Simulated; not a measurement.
For antifluorite Na₂Se, PBEsol (PAW) gives:

```
Quantity                  Result
------------------  ------------
lattice constant a       6.772 Å
bulk modulus B0         25.2 GPa
cohesive energy     2.82 eV/atom
band gap                 2.00 eV
```

Q: What does r²SCAN (plane waves, PAW) give for the same quantities?

A: 
- lattice constant a: 6.783 Å (goes up by 0.2 %)
- bulk modulus: 26.3 GPa (increases by 4.4 %)
- cohesive energy: 2.82 eV/atom (is nearly the same)
- band gap: 2.66 eV (grows by 0.66 eV)

Changes are worked out from the printed values.

Unless a cell is named, each level is at its own relaxed cell (PBEsol 25.88, r²SCAN 26.00 Å³/atom).

Spin–orbit coupling is included only where a level's name says +SOC; with heavier elements it mostly lowers gaps and can invert bands. Density-functional gaps are differences of (generalised) Kohn–Sham levels.

Caveats: the bulk modulus is −V dP/dV from two relaxed cells at ±2 % in volume (PBEsol, r²SCAN). The program's density-functional and Hartree–Fock values are scalar-relativistic unless marked +SOC, with PAW data made under PBE.
